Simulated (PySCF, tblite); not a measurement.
# C₈H₉F₃O, a complex of two parts: infrared bands, interaction energy, NMR shifts, core binding energies and electronic excitations

Wanted: the infrared bands, interaction energy, NMR shifts, core binding energies and electronic excitations for `OCC(F)(F)F` with `c1ccccc1`.

Programs: tblite 0.8.0 and PySCF 2.14.0. All values are calculated, for the isolated system unless a continuum is named. Atoms count from 0, parts from 1.

### 1 Starting point

21 atoms, charge 0, multiplicity 1; geometry: rigid parts in contact. Parts: 1 = atoms 0–8, `OCC(F)(F)F`, charge 0; 2 = atoms 9–20, `c1ccccc1`, charge 0.

### 2 Bringing the parts together with GFN2-xTB

The job: settings as JSON, then the geometry in Å.

```
{"job": {"kind": "dock", "xc": "GFN2-xTB", "basis": "xTB"}, "charge": 0, "multiplicity": 1, "parts": [{"atoms": "0-8", "charge": 0, "multiplicity": 1}, {"atoms": "9-20", "charge": 0, "multiplicity": 1}]}
O      1.468993    -0.153265    -0.664589
C      0.507945     0.520199     0.082911
C     -0.852547    -0.181471     0.035798
F     -1.377036    -0.231823    -1.189760
F     -0.751447    -1.452135     0.466637
F     -1.746791     0.427350     0.826246
H      1.568292    -1.059255    -0.343942
H      0.784778     0.616047     1.143261
H      0.397812     1.514353    -0.356561
C      1.214054    -0.986899     3.168447
C      0.949427     0.290543     3.632266
C     -0.277319     0.578761     4.205957
C     -1.239580    -0.410752     4.315885
C     -0.974711    -1.688425     3.852624
C      0.251909    -1.976445     3.278574
H      2.171662    -1.211174     2.721053
H      1.700546     1.062454     3.546470
H     -0.483296     1.576051     4.567115
H     -2.196750    -0.186593     4.764223
H     -1.725114    -2.461011     3.938787
H      0.458587    -2.973316     2.916693
```

Method: GFN2-xTB search for minima from random contacts, gas phase.

The run is started by

```bash
OMP_NUM_THREADS=1 python cluster_run.py task.json out
```

The driver reads the jobs from task.json and runs them one after another.

What it wrote:

```text
step      E/eV     max force
  0   -1087.28413    0.138
  1   -1087.28464    0.053
  2   -1087.28485    0.038
  3   -1087.28505    0.047
  4   -1087.28523    0.045
  5   -1087.28541    0.055
  6   -1087.28566    0.072
  7   -1087.28603    0.072
  8   -1087.28651    0.052
  9   -1087.28702    0.059
 10   -1087.28756    0.070
 11   -1087.28823    0.085
 12   -1087.28910    0.083
 13   -1087.29002    0.060
 14   -1087.29070    0.059
 15   -1087.29114    0.058
 16   -1087.29155    0.053
 17   -1087.29201    0.046
 18   -1087.29239    0.046
 19   -1087.29262    0.035
 20   -1087.29277    0.032
 21   -1087.29292    0.031
 22   -1087.29309    0.031
 23   -1087.29327    0.035
 24   -1087.29344    0.032
 25   -1087.29360    0.031
 26   -1087.29374    0.023
 27   -1087.29384    0.024
 28   -1087.29392    0.023
 29   -1087.29402    0.021
 30   -1087.29416    0.030
 31   -1087.29433    0.033
 32   -1087.29450    0.043
 33   -1087.29468    0.044
 34   -1087.29496    0.037
 35   -1087.29539    0.054
 36   -1087.29590    0.055
 37   -1087.29633    0.041
 38   -1087.29665    0.041
 39   -1087.29698    0.040
 40   -1087.29750    0.056
 41   -1087.29823    0.064
 42   -1087.29914    0.081
 43   -1087.30023    0.089
 44   -1087.30161    0.079
 45   -1087.30349    0.105
 46   -1087.30608    0.174
 47   -1087.30915    0.187
 48   -1087.31132    0.193
 49   -1087.31279    0.179
 50   -1087.31519    0.099
 51   -1087.31693    0.087
 52   -1087.31828    0.077
 53   -1087.31950    0.071
 54   -1087.32032    0.075
 55   -1087.32109    0.064
 56   -1087.32171    0.054
 57   -1087.32216    0.043
 58   -1087.32248    0.042
 59   -1087.32279    0.034
 60   -1087.32298    0.030
 61   -1087.32330    0.035
 62   -1087.32345    0.030
 63   -1087.32357    0.025
 64   -1087.32370    0.024
 65   -1087.32387    0.030
 66   -1087.32409    0.037
 67   -1087.32435    0.038
 68   -1087.32467    0.034
 69   -1087.32506    0.039
 70   -1087.32547    0.041
 71   -1087.32581    0.039
 72   -1087.32609    0.036
 73   -1087.32634    0.034
 74   -1087.32663    0.058
 75   -1087.32700    0.048
 76   -1087.32742    0.048
 77   -1087.32782    0.049
 78   -1087.32822    0.042
 79   -1087.32861    0.048
 80   -1087.32900    0.044
 81   -1087.32945    0.045
 82   -1087.33002    0.070
 83   -1087.33054    0.073
 84   -1087.33103    0.080
 85   -1087.33161    0.057
 86   -1087.33245    0.058
 87   -1087.33307    0.064
 88   -1087.33420    0.075
 89   -1087.33524    0.072
 90   -1087.33568    0.141
 91   -1087.33653    0.066
 92   -1087.33691    0.076
 93   -1087.33765    0.045
 94   -1087.33884    0.086
 95   -1087.33940    0.061
 96   -1087.33997    0.049
 97   -1087.34041    0.041
 98   -1087.34074    0.034
 99   -1087.34092    0.028
100   -1087.34113    0.026
101   -1087.34133    0.025
102   -1087.34146    0.019
103   -1087.34152    0.014

distinct minima (kcal/mol above the lowest): 0.00 2.14
binding energy -4.469 kcal/mol
```

Step by step:

| step | energy from step 0 (eV) | largest force (eV/Å) |
| --- | --- | --- |
| 0 | 0.0000 | 0.1388 |
| 4 | -0.0011 | 0.0447 |
| 8 | -0.0024 | 0.0527 |
| 12 | -0.0050 | 0.0827 |
| 16 | -0.0074 | 0.0531 |
| 20 | -0.0086 | 0.0320 |
| 24 | -0.0093 | 0.0324 |
| 28 | -0.0098 | 0.0226 |
| 32 | -0.0104 | 0.0423 |
| 36 | -0.0118 | 0.0541 |
| 40 | -0.0134 | 0.0561 |
| 44 | -0.0175 | 0.0794 |
| 48 | -0.0272 | 0.1929 |
| 52 | -0.0341 | 0.0767 |
| 56 | -0.0376 | 0.0539 |
| 60 | -0.0388 | 0.0302 |
| 64 | -0.0396 | 0.0233 |
| 68 | -0.0405 | 0.0341 |
| 72 | -0.0420 | 0.0357 |
| 76 | -0.0433 | 0.0477 |
| 80 | -0.0449 | 0.0441 |
| 84 | -0.0469 | 0.0797 |
| 88 | -0.0501 | 0.0750 |
| 92 | -0.0528 | 0.0756 |
| 96 | -0.0558 | 0.0485 |
| 100 | -0.0570 | 0.0262 |
| 103 | -0.0574 | 0.0136 |

Close pairs (by a distance rule), those that changed most:

| bond | before (Å) | after (Å) | change (Å) |
| --- | --- | --- | --- |
| C2–F4 | 1.346 | 1.342 | -0.003 |
| C2–F5 | 1.340 | 1.342 | +0.002 |
| O0–H6 | 0.966 | 0.968 | +0.002 |
| C9–C14 | 1.385 | 1.387 | +0.002 |
| C1–C2 | 1.532 | 1.534 | +0.002 |
| C2–F3 | 1.334 | 1.336 | +0.002 |
| C11–C12 | 1.385 | 1.386 | +0.001 |
| C13–H19 | 1.080 | 1.079 | -0.001 |

Contacts between the parts in the structure taken on (a selection, picked against the atoms' radii; other short pairs can be missing):

| atoms | distance (Å) | kind (by distance and angle) | angle (°) |
| --- | --- | --- | --- |
| H6···C9 | 2.50 | inside the van der Waals sum | – |

Minima and a leading contact of each: 0.00 kcal/mol, H6···C9 2.50 Å (inside the van der Waals sum); 2.14 kcal/mol, O0···H16 2.53 Å (inside the van der Waals sum).

### 3 Harmonic vibrations: GFN2-xTB

The job: settings as JSON, then the geometry in Å.

```
{"job": {"kind": "ir", "xc": "GFN2-xTB", "basis": "xTB"}, "charge": 0, "multiplicity": 1, "parts": [{"atoms": "0-8", "charge": 0, "multiplicity": 1}, {"atoms": "9-20", "charge": 0, "multiplicity": 1}]}
O      1.212436    -0.354734     0.204247
C      0.118327     0.491242     0.348516
C     -1.187378    -0.176237    -0.100151
F     -1.275687    -0.329444    -1.424136
F     -1.329201    -1.397324     0.438890
F     -2.256140     0.540502     0.281384
H      1.148138    -1.085998     0.835995
H     -0.024727     0.821959     1.386677
H      0.292272     1.359295    -0.292258
C      1.566837    -1.048164     3.299561
C      1.290448     0.229230     3.760159
C     -0.013895     0.589804     4.058666
C     -1.041519    -0.327024     3.901951
C     -0.765196    -1.604811     3.444952
C      0.537911    -1.964324     3.140745
H      2.584170    -1.330625     3.071025
H      2.091380     0.942274     3.888373
H     -0.228313     1.585859     4.417741
H     -2.057978    -0.046344     4.135152
H     -1.564811    -2.319345     3.323372
H      0.752341    -2.962599     2.787231
```

Level: GFN2-xTB harmonic vibrations, gas phase.

What it wrote:

```text
mode    cm-1     km/mol
  1      -5.2      0.15
  2      19.5      0.19
  3      22.9      0.28
  4      42.3      0.06
  5      61.8      0.29
  6      86.5      2.53
  7     104.2      5.19
  8     197.1      4.32
  9     296.7     52.19
 10     368.6     34.90
 11     369.4     43.57
 12     370.8     22.52
 13     395.7     49.76
 14     472.7      5.00
 15     494.8     23.17
 16     579.3      0.02
 17     579.5      0.02
 18     600.6     41.09
 19     658.7      0.01
 20     695.3     39.58
 21     797.1     14.02
 22     883.2      0.08
 23     885.8      0.17
 24     913.0     38.01
 25     932.2      0.03
 26     933.3      0.06
 27     939.3      0.06
 28     957.5      0.01
 29    1061.4     79.57
 30    1066.7     55.31
 31    1080.4    330.58
 32    1087.5      0.62
 33    1089.5      0.32
 34    1122.3    105.65
 35    1174.2     91.77
 36    1175.2      5.07
 37    1189.9    108.02
 38    1196.7      1.64
 39    1196.8      3.31
 40    1301.5      0.35
 41    1302.5     29.64
 42    1315.0      0.12
 43    1331.9     48.05
 44    1430.0      2.25
 45    1456.0      0.09
 46    1457.6      0.11
 47    1594.7      0.02
 48    1596.1      0.01
 49    2907.9     13.35
 50    2996.6      3.53
 51    3074.6      4.11
 52    3077.1      0.34
 53    3081.8     13.33
 54    3089.2     89.90
 55    3093.6     67.42
 56    3101.7     15.18
 57    3451.0     86.48
```

The strongest bands and the atoms that carry them:

| cm⁻¹ | km/mol | atoms |
| --- | --- | --- |
| 1080 | 330.6 | C2 57 %, F5 15 % |
| 1122 | 105.7 | C1 42 %, O0 32 %, C2 13 % |
| 1174 | 91.8 | C2 56 %, H8 19 % |
| 1190 | 108.0 | C2 33 %, H7 17 %, H6 14 %, H8 13 % |
| 3089 | 89.9 | H18 36 %, H15 22 %, H17 16 %, H20 15 % |
| 3451 | 86.5 | H6 94 % |

Strongest bands of the parts alone (cm⁻¹, km/mol): part 1: 1059 (140), 1088 (367), 1187 (152); part 2: 693 (33), 3084 (128), 3084 (128).

On forming the cluster at 298.15 K and 1 atm (harmonic, kcal/mol): zero-point energy +0.35, all enthalpy terms beyond the electronic energy +0.59, −TΔS +10.29. 1 imaginary mode is left out of these sums, so they are rough.

### 4 Counterpoise and decomposition: PBE0-D3(BJ)/def2-SVP

Same as in step 3 but for these lines:

```diff
@@ -1,2 +1,2 @@
-{"job": {"kind": "ir", "xc": "GFN2-xTB", "basis": "xTB"}, "charge": 0, "multiplicity": 1, "parts": [{"atoms": "0-8", "charge": 0, "multiplicity": 1}, {"atoms": "9-20", "charge": 0, "multiplicity": 1}]}
+{"job": {"kind": "inter", "xc": "PBE0", "basis": "def2-SVP", "disp": "d3bj", "pairs": false}, "charge": 0, "multiplicity": 1, "parts": [{"atoms": "0-8", "charge": 0, "multiplicity": 1}, {"atoms": "9-20", "charge": 0, "multiplicity": 1}]}
 O      1.212436    -0.354734     0.204247
```

Level: PBE0-D3(BJ)/def2-SVP interaction energy, counterpoise and uncorrected, gas phase.

What it wrote:

```text
part 1, own basis, geometry of the cluster
coarse grid: 8376 points
cycle   1  E = -451.7273317666  dE =  9.058e-01  |g| = 1.031e+00  |ddm| = 2.991e+00
cycle   2  E = -451.5171670230  dE =  2.102e-01  |g| = 1.530e+00  |ddm| = 1.765e+00
cycle   3  E = -451.9134121364  dE = -3.962e-01  |g| = 5.416e-02  |ddm| = 1.095e+00
cycle   4  E = -451.9138467875  dE = -4.347e-04  |g| = 3.061e-02  |ddm| = 6.889e-02
cycle   5  E = -451.9140374539  dE = -1.907e-04  |g| = 6.980e-03  |ddm| = 2.834e-02
cycle   6  E = -451.9140451570  dE = -7.703e-06  |g| = 2.208e-03  |ddm| = 6.044e-03
final grid: 84552 points
cycle   7  E = -451.9786057722  dE = -2.539e-05  |g| = 7.995e-03  |ddm| = 1.881e-02
cycle   8  E = -451.9785939171  dE =  1.186e-05  |g| = 1.149e-02  |ddm| = 1.305e-02
cycle   9  E = -451.9786174738  dE = -2.356e-05  |g| = 2.741e-04  |ddm| = 7.779e-03
cycle  10  E = -451.9786174861  dE = -1.229e-08  |g| = 1.557e-04  |ddm| = 4.006e-04
cycle  11  E = -451.9786174913  dE = -5.177e-09  |g| = 3.183e-05  |ddm| = 1.485e-04
cycle  12  E = -451.9786174914  dE = -1.335e-10  |g| = 1.275e-05  |ddm| = 2.910e-05
converged SCF energy = -451.9786174914

part 2, own basis, geometry of the cluster
coarse grid: 10240 points
cycle   1  E = -231.7375468730  dE =  9.425e-01  |g| = 3.035e-01  |ddm| = 4.357e+00
cycle   2  E = -231.7403738030  dE = -2.827e-03  |g| = 3.044e-01  |ddm| = 8.707e-01
cycle   3  E = -231.7656693350  dE = -2.530e-02  |g| = 1.537e-02  |ddm| = 3.668e-01
cycle   4  E = -231.7657174954  dE = -4.816e-05  |g| = 4.141e-03  |ddm| = 3.352e-02
cycle   5  E = -231.7657214506  dE = -3.955e-06  |g| = 1.154e-03  |ddm| = 6.231e-03
final grid: 99480 points
cycle   6  E = -231.8009660250  dE = -1.942e-05  |g| = 6.667e-03  |ddm| = 3.262e-02
cycle   7  E = -231.8009630919  dE =  2.933e-06  |g| = 7.517e-03  |ddm| = 1.655e-02
cycle   8  E = -231.8009783945  dE = -1.530e-05  |g| = 1.227e-03  |ddm| = 9.106e-03
cycle   9  E = -231.8009788331  dE = -4.386e-07  |g| = 1.962e-04  |ddm| = 1.562e-03
cycle  10  E = -231.8009788436  dE = -1.051e-08  |g| = 1.360e-05  |ddm| = 2.642e-04
cycle  11  E = -231.8009788436  dE = -2.120e-11  |g| = 1.001e-05  |ddm| = 2.719e-05
converged SCF energy = -231.8009788436

part 1, own basis, relaxed alone
coarse grid: 8376 points
cycle   1  E = -451.7288555778  dE =  9.089e-01  |g| = 1.031e+00  |ddm| = 2.989e+00
cycle   2  E = -451.5193513757  dE =  2.095e-01  |g| = 1.530e+00  |ddm| = 1.745e+00
cycle   3  E = -451.9150685281  dE = -3.957e-01  |g| = 5.301e-02  |ddm| = 1.081e+00
cycle   4  E = -451.9154810255  dE = -4.125e-04  |g| = 3.023e-02  |ddm| = 6.807e-02
cycle   5  E = -451.9156678638  dE = -1.868e-04  |g| = 6.836e-03  |ddm| = 2.797e-02
cycle   6  E = -451.9156752381  dE = -7.374e-06  |g| = 2.164e-03  |ddm| = 5.860e-03
final grid: 84552 points
cycle   7  E = -451.9791809305  dE = -2.489e-05  |g| = 7.642e-03  |ddm| = 1.882e-02
cycle   8  E = -451.9791701676  dE =  1.076e-05  |g| = 1.096e-02  |ddm| = 1.260e-02
cycle   9  E = -451.9791917289  dE = -2.156e-05  |g| = 2.803e-04  |ddm| = 7.362e-03
cycle  10  E = -451.9791917423  dE = -1.334e-08  |g| = 1.511e-04  |ddm| = 3.941e-04
cycle  11  E = -451.9791917471  dE = -4.829e-09  |g| = 3.195e-05  |ddm| = 1.433e-04
cycle  12  E = -451.9791917472  dE = -1.436e-10  |g| = 1.233e-05  |ddm| = 2.960e-05
converged SCF energy = -451.9791917472

part 2, own basis, relaxed alone
coarse grid: 10240 points
cycle   1  E = -231.7375457401  dE =  9.516e-01  |g| = 3.052e-01  |ddm| = 4.375e+00
cycle   2  E = -231.7402843239  dE = -2.739e-03  |g| = 3.066e-01  |ddm| = 8.778e-01
cycle   3  E = -231.7659397795  dE = -2.566e-02  |g| = 1.539e-02  |ddm| = 3.702e-01
cycle   4  E = -231.7659882512  dE = -4.847e-05  |g| = 4.041e-03  |ddm| = 3.381e-02
cycle   5  E = -231.7659923419  dE = -4.091e-06  |g| = 2.095e-04  |ddm| = 5.829e-03
final grid: 99480 points
cycle   6  E = -231.8008851319  dE = -2.193e-05  |g| = 6.319e-03  |ddm| = 2.730e-02
cycle   7  E = -231.8008849845  dE =  1.475e-07  |g| = 6.528e-03  |ddm| = 1.492e-02
cycle   8  E = -231.8008965713  dE = -1.159e-05  |g| = 3.066e-04  |ddm| = 7.621e-03
cycle   9  E = -231.8008965860  dE = -1.465e-08  |g| = 1.800e-04  |ddm| = 5.331e-04
cycle  10  E = -231.8008965952  dE = -9.277e-09  |g| = 2.706e-05  |ddm| = 2.283e-04
cycle  11  E = -231.8008965954  dE = -1.645e-10  |g| = 1.350e-05  |ddm| = 4.187e-05
converged SCF energy = -231.8008965954

cluster
final grid: 184032 points
cycle   1  E = -683.7851986317  dE = -7.265e-03  |g| = 3.831e-02  |ddm| = 1.107e+00
cycle   2  E = -683.7849743052  dE =  2.243e-04  |g| = 4.851e-02  |ddm| = 1.199e-01
cycle   3  E = -683.7855885713  dE = -6.143e-04  |g| = 1.009e-02  |ddm| = 6.876e-02
cycle   4  E = -683.7856162977  dE = -2.773e-05  |g| = 2.057e-03  |ddm| = 1.405e-02
cycle   5  E = -683.7856172189  dE = -9.213e-07  |g| = 9.835e-04  |ddm| = 3.340e-03
cycle   6  E = -683.7856174465  dE = -2.275e-07  |g| = 1.584e-04  |ddm| = 1.360e-03
cycle   7  E = -683.7856174519  dE = -5.456e-09  |g| = 4.384e-05  |ddm| = 2.380e-04
cycle   8  E = -683.7856174524  dE = -4.338e-10  |g| = 1.354e-05  |ddm| = 5.521e-05
converged SCF energy = -683.7856174524

part 1 in the basis of the cluster
final grid: 184032 points
cycle   1  E = -451.9822234585  dE = -3.608e-03  |g| = 1.112e-02  |ddm| = 8.315e-01
cycle   2  E = -451.9822376043  dE = -1.415e-05  |g| = 1.165e-02  |ddm| = 3.768e-02
cycle   3  E = -451.9822601847  dE = -2.258e-05  |g| = 2.184e-03  |ddm| = 1.162e-02
cycle   4  E = -451.9822609953  dE = -8.107e-07  |g| = 6.708e-04  |ddm| = 2.606e-03
cycle   5  E = -451.9822610872  dE = -9.181e-08  |g| = 9.063e-05  |ddm| = 7.057e-04
cycle   6  E = -451.9822610885  dE = -1.369e-09  |g| = 3.315e-05  |ddm| = 9.316e-05
cycle   7  E = -451.9822610887  dE = -1.766e-10  |g| = 7.514e-06  |ddm| = 2.914e-05
converged SCF energy = -451.9822610887

part 2 in the basis of the cluster
final grid: 184032 points
cycle   1  E = -231.8019157656  dE = -9.324e-04  |g| = 2.718e-03  |ddm| = 1.461e-01
cycle   2  E = -231.8019201460  dE = -4.380e-06  |g| = 1.297e-03  |ddm| = 8.983e-03
cycle   3  E = -231.8019205295  dE = -3.835e-07  |g| = 6.613e-04  |ddm| = 2.240e-03
cycle   4  E = -231.8019206399  dE = -1.104e-07  |g| = 1.876e-04  |ddm| = 9.375e-04
cycle   5  E = -231.8019206493  dE = -9.395e-09  |g| = 5.730e-05  |ddm| = 2.786e-04
cycle   6  E = -231.8019206502  dE = -9.301e-10  |g| = 5.989e-06  |ddm| = 7.358e-05
converged SCF energy = -231.8019206502

Interaction energy (kcal/mol)
  counterpoise       -4.227
  uncorrected        -7.103
  dispersion part    -3.326
  deformation         0.319
  binding            -3.908

Decomposition of the uncorrected value (kcal/mol)
  electrostatic      -4.377
  Pauli               5.423
  orbital            -4.822
  dispersion         -3.326

Charge of each part in the cluster: -0.014 0.014
```

Run time: 83 s. Hardware: 1 thread of Arm Neoverse V1, shared host; peak memory 0.6 GiB.

Contacts at this geometry (a selection, picked against the atoms' radii; other short pairs can be missing):

| atoms | distance (Å) | kind (by distance and angle) | angle (°) |
| --- | --- | --- | --- |
| H6···C9 | 2.50 | inside the van der Waals sum | – |

The decomposition goes in steps from the parts' own densities: electrostatics between them unchanged, then the rise on making their orbitals orthogonal (called Pauli here; it holds the exchange-correlation between the parts too, so it can be small or negative at long range), then orbital relaxation, then the dispersion term. Charges of the parts share the cluster's density out in proportion to the parts' own densities.

The SCF energies in the log hold no dispersion term; the tabulated energies do.

The parts:

| part | SMILES | deformation (kcal/mol) | HOMO alone (eV) | charge in the cluster (e) |
| --- | --- | --- | --- | --- |
| 1 | OCC(F)(F)F | 0.37 | -8.57 | -0.014 |
| 2 | c1ccccc1 | -0.05 | -7.29 | 0.014 |

A deformation below zero shows that the part was relaxed at another level.

0.10 electrons are displaced on forming the cluster; the change lies nearest to O0 9 %; C9, C13, C14 about 7 % each; H6, H7, H19 about 6 % each.

(Continued in part 2 of 4.)
